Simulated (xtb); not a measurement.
xtb input:

```bash
xtb mol.xyz --gfn 1 --sp --chrg -1 --uhf 0
```
mol.xyz:
```
5

C     -0.52121597     0.09785177     0.02418323
O      0.77519218    -0.14553262    -0.03596714
H     -1.01292923     0.00621803     1.05553155
H     -0.86240922     1.14299440    -0.30004212
H     -1.19890323    -0.57206207    -0.61285166
```

**Question.** Which total energy does the run end on?

**Answer.** -8.59132 Eh (GFN1-xTB).
